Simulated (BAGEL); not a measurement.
# CH5AlCl− (SMILES [AlH3-][CH2]Cl): levels of theory compared

We compute a comparison of 3 runs (HF/STO-3G, HF/3-21G, HF/6-311+G**) of CH5AlCl−. 

The calculation is run with BAGEL 1.2.2.

### 1 The system as given

CH5AlCl−: 8 atoms, total charge -1, spin state singlet. SMILES: `[AlH3-][CH2]Cl`. The Al1–C2 distance was set to 3.108 Å, away from the relaxed value. At this shape the atoms don't form one bonded unit as the SMILES string has it.

Bond lengths: C2–Cl3 1.792 Å, Al1–H4 1.606 Å, Al1–H5 1.609 Å, Al1–H6 1.606 Å, C2–H7 1.098 Å, C2–H8 1.098 Å. Angles: Cl3–C2–H7 104.6°, Cl3–C2–H8 104.6°, H7–C2–H8 106.1°, H4–Al1–H5 112.6°, H4–Al1–H6 112.3°, H5–Al1–H6 112.5°.

### 2 A single-point energy at HF/STO-3G (density fitting with qzvpp-jkfit) (run 1)

Input file job.json:

```json
{ "bagel": [

{
  "title": "molecule",
  "basis": "sto-3g",
  "df_basis": "qzvpp-jkfit",
  "angstrom": "true",
  "geometry": [
    { "atom": "Al", "xyz": [    1.069791,   -1.559911,   -0.805993 ] },
    { "atom": "C", "xyz": [   -0.552420,    0.890100,    0.205470 ] },
    { "atom": "Cl", "xyz": [   -0.533410,    0.194120,    1.856290 ] },
    { "atom": "H", "xyz": [    0.180101,   -2.869111,   -0.534373 ] },
    { "atom": "H", "xyz": [    1.276001,   -1.268541,   -2.375023 ] },
    { "atom": "H", "xyz": [    2.458021,   -1.589081,    0.000617 ] },
    { "atom": "H", "xyz": [   -0.118540,    1.892390,    0.322350 ] },
    { "atom": "H", "xyz": [   -1.616540,    1.043260,   -0.017970 ] }
  ]
},
{
  "title": "hf",
  "charge": -1
},
{
  "title": "print",
  "file": "orbitals.molden",
  "orbitals": "true"
}

]}
```

The run is started by

```bash
$ BAGEL_NUM_THREADS=1 BAGEL job.json > job.out
```

Log:

```text
* using 1 threads per process

  ===============================================================
  ===============================================================

  *** Geometry ***

  { "atom" : "Al", "xyz" : [      2.021612,     -2.947805,     -1.523106 ] },
  { "atom" : "C", "xyz" : [     -1.043923,      1.682045,      0.388282 ] },
  { "atom" : "Cl", "xyz" : [     -1.007999,      0.366834,      3.507880 ] },
  { "atom" : "H", "xyz" : [      0.340342,     -5.421834,     -1.009819 ] },
  { "atom" : "H", "xyz" : [      2.411292,     -2.397195,     -4.488143 ] },
  { "atom" : "H", "xyz" : [      4.644987,     -3.002928,      0.001166 ] },
  { "atom" : "H", "xyz" : [     -0.224008,      3.576099,      0.609153 ] },
  { "atom" : "H", "xyz" : [     -3.054818,      1.971476,     -0.033958 ] },

  Number of auxiliary basis functions:      421

  Since a DF basis is specified, we compute 2- and 3-index integrals:
    o Being stored without compression. Storage requirement is 0.003 GB

  Number of basis functions:       28
  Number of electrons      :       41

    * METHOD: MOLECULE                             0.12

  *** RHF ***

  === Nuclear Repulsion ===
   116.6170500485

      * DIIS with orbital gradients will be used.

  === RHF iteration (sto-3g) ===
      0       -733.62808449          0.00926020           0.01
      1       -733.66014969          0.00228676           0.01
      2       -733.66296947          0.00063457           0.01
      3       -733.66324265          0.00015202           0.01
      4       -733.66326528          0.00006448           0.01
      5       -733.66326960          0.00001434           0.01
      6       -733.66326976          0.00000312           0.01
      7       -733.66326977          0.00000046           0.01
      8       -733.66326977          0.00000007           0.01
      9       -733.66326977          0.00000001           0.01
     10       -733.66326977          0.00000000           0.01
    * SCF iteration converged.

    * Permanent dipole moment:
           (   -0.029844,     0.100491,    -0.126908) a.u.

    * METHOD: HF                                   0.23

    * METHOD: PRINT                                0.00

  ===============================================================
```

It took 0.48 s on 1 thread of Arm Neoverse V1, shared host.

### 3 The energy at HF/3-21G (density fitting with qzvpp-jkfit) (run 2)

Input file input.json:

```json
{ "bagel": [

{
  "title": "molecule",
  "basis": "3-21g",
  "df_basis": "qzvpp-jkfit",
  "angstrom": "true",
  "geometry": [
    { "atom": "Al", "xyz": [       1.069791,      -1.559911,      -0.805993 ] },
    { "atom": "C", "xyz": [      -0.552420,       0.890100,       0.205470 ] },
    { "atom": "Cl", "xyz": [      -0.533410,       0.194120,       1.856290 ] },
    { "atom": "H", "xyz": [       0.180101,      -2.869111,      -0.534373 ] },
    { "atom": "H", "xyz": [       1.276001,      -1.268541,      -2.375023 ] },
    { "atom": "H", "xyz": [       2.458021,      -1.589081,       0.000617 ] },
    { "atom": "H", "xyz": [      -0.118540,       1.892390,       0.322350 ] },
    { "atom": "H", "xyz": [      -1.616540,       1.043260,      -0.017970 ] }
  ]
},

{
  "title": "hf",
  "charge": -1
},

{
  "title": "print",
  "file": "orbitals.molden",
  "orbitals": "true"
}

]}
```

The run is started by

```bash
$ BAGEL_NUM_THREADS=1 BAGEL input.json > input.out
```

Log:

```text
* using 1 threads per process

  ===============================================================
  ===============================================================

  *** Geometry ***

  { "atom" : "Al", "xyz" : [      2.021612,     -2.947805,     -1.523106 ] },
  { "atom" : "C", "xyz" : [     -1.043923,      1.682045,      0.388282 ] },
  { "atom" : "Cl", "xyz" : [     -1.007999,      0.366834,      3.507880 ] },
  { "atom" : "H", "xyz" : [      0.340342,     -5.421834,     -1.009819 ] },
  { "atom" : "H", "xyz" : [      2.411292,     -2.397195,     -4.488143 ] },
  { "atom" : "H", "xyz" : [      4.644987,     -3.002928,      0.001166 ] },
  { "atom" : "H", "xyz" : [     -0.224008,      3.576099,      0.609153 ] },
  { "atom" : "H", "xyz" : [     -3.054818,      1.971476,     -0.033958 ] },

  Number of auxiliary basis functions:      421

  Since a DF basis is specified, we compute 2- and 3-index integrals:
    o Being stored without compression. Storage requirement is 0.007 GB

  Number of basis functions:       45
  Number of electrons      :       41

    * METHOD: MOLECULE                             0.12

  *** RHF ***

  === Nuclear Repulsion ===
   116.6170500485

      * DIIS with orbital gradients will be used.

  === RHF iteration (3-21g) ===
      0       -738.31490664          0.01252928           0.03
      1       -738.35584818          0.00417422           0.02
      2       -738.36031458          0.00133777           0.02
      3       -738.36091784          0.00026555           0.02
      4       -738.36096170          0.00008873           0.02
      5       -738.36097114          0.00002674           0.02
      6       -738.36097203          0.00000784           0.02
      7       -738.36097209          0.00000220           0.02
      8       -738.36097210          0.00000063           0.02
      9       -738.36097210          0.00000029           0.03
     10       -738.36097210          0.00000007           0.02
     11       -738.36097210          0.00000003           0.02
     12       -738.36097210          0.00000001           0.02
    * SCF iteration converged.

    * Permanent dipole moment:
           (    0.503633,    -0.640307,    -0.621338) a.u.

    * METHOD: HF                                   0.41

    * METHOD: PRINT                                0.01

  ===============================================================
```

It took 0.69 s on 1 thread of Arm Neoverse V1, shared host.

### 4 The energy at HF/6-311+G(d,p) (density fitting with qzvpp-jkfit) (run 3)

Input file job.json:

```json
{ "bagel" : [

{
  "title" : "molecule",
  "basis" : "6-311+gss.json",
  "df_basis" : "qzvpp-jkfit",
  "angstrom" : true,
  "geometry" : [
    { "atom" : "Al", "xyz" : [    1.069791,   -1.559911,   -0.805993 ] },
    { "atom" : "C", "xyz" : [   -0.552420,    0.890100,    0.205470 ] },
    { "atom" : "Cl", "xyz" : [   -0.533410,    0.194120,    1.856290 ] },
    { "atom" : "H", "xyz" : [    0.180101,   -2.869111,   -0.534373 ] },
    { "atom" : "H", "xyz" : [    1.276001,   -1.268541,   -2.375023 ] },
    { "atom" : "H", "xyz" : [    2.458021,   -1.589081,    0.000617 ] },
    { "atom" : "H", "xyz" : [   -0.118540,    1.892390,    0.322350 ] },
    { "atom" : "H", "xyz" : [   -1.616540,    1.043260,   -0.017970 ] }
  ]
},
{ "title" : "hf", "charge" : -1 },
{ "title" : "print", "file" : "orbitals.molden", "orbitals" : true }

]}
```

The basis set 6-311+G** is read from a file made from the Basis Set Exchange's data (not shown).

The run is started by

```bash
$ BAGEL_NUM_THREADS=1 BAGEL job.json > job.out
```

Log:

```text
* using 1 threads per process

  ===============================================================
  ===============================================================

  *** Geometry ***

  { "atom" : "Al", "xyz" : [      2.021612,     -2.947805,     -1.523106 ] },
  { "atom" : "C", "xyz" : [     -1.043923,      1.682045,      0.388282 ] },
  { "atom" : "Cl", "xyz" : [     -1.007999,      0.366834,      3.507880 ] },
  { "atom" : "H", "xyz" : [      0.340342,     -5.421834,     -1.009819 ] },
  { "atom" : "H", "xyz" : [      2.411292,     -2.397195,     -4.488143 ] },
  { "atom" : "H", "xyz" : [      4.644987,     -3.002928,      0.001166 ] },
  { "atom" : "H", "xyz" : [     -0.224008,      3.576099,      0.609153 ] },
  { "atom" : "H", "xyz" : [     -3.054818,      1.971476,     -0.033958 ] },

  Number of auxiliary basis functions:      421

  Since a DF basis is specified, we compute 2- and 3-index integrals:
    o Being stored without compression. Storage requirement is 0.042 GB

  Number of basis functions:      112
  Number of electrons      :       41

    * METHOD: MOLECULE                             0.20

  *** RHF ***

  === Nuclear Repulsion ===
   116.6170500485

      * DIIS with orbital gradients will be used.

  === RHF iteration (6-311+gss.json) ===
      0       -742.00950482          0.01584959           0.07
      1       -742.12201190          0.00941363           0.07
      2       -742.15980108          0.00127812           0.07
      3       -742.16148401          0.00039419           0.07
      4       -742.16165483          0.00012886           0.07
      5       -742.16169144          0.00005377           0.07
      6       -742.16169901          0.00001363           0.07
      7       -742.16169946          0.00000373           0.07
      8       -742.16169949          0.00000123           0.07
      9       -742.16169950          0.00000066           0.07
     10       -742.16169950          0.00000021           0.07
     11       -742.16169950          0.00000008           0.07
     12       -742.16169950          0.00000003           0.07
     13       -742.16169950          0.00000001           0.07
     14       -742.16169950          0.00000000           0.07
    * SCF iteration converged.

    * Permanent dipole moment:
           (    0.389390,    -0.434806,    -0.631918) a.u.

    * METHOD: HF                                   1.20

    * METHOD: PRINT                                0.03

  ===============================================================
```

Wall time 1.6 s (1 thread of Arm Neoverse V1, shared host); peak memory 0.13 GiB.

### 5 All runs side by side

```csv
run,level,energy (Eh),HOMO energy (eV),LUMO energy (eV),HOMO–LUMO gap (eV),wall time
1,HF/STO-3G (density fitting with qzvpp-jkfit),-733.663270,0.66,12.69,12.03,0.48 s
2,HF/3-21G (density fitting with qzvpp-jkfit),-738.360972,-3.17,6.89,10.07,0.69 s
3,HF/6-311+G** (density fitting with qzvpp-jkfit),-742.161700,-3.44,4.42,7.86,1.6 s
```

### 6 Outcome

| quantity | value |
| --- | --- |
| run 3: total energy | -742.16170 Eh |
| run 3: HOMO energy | -3.44 eV |
| run 3: LUMO energy | 4.42 eV |
| run 3: HOMO–LUMO gap (to an unbound level, set by the basis) | 7.86 eV |

In words: The HOMO–LUMO gap runs from 7.86 eV (HF/6-311+G**) to 12.03 eV (HF/STO-3G). The empty levels of an anion lie above zero and hang on the basis. In run 1 the basis is minimal, so dipoles, gaps and forces are rough. All runs together took 2.7 s, the longest 1.6 s.
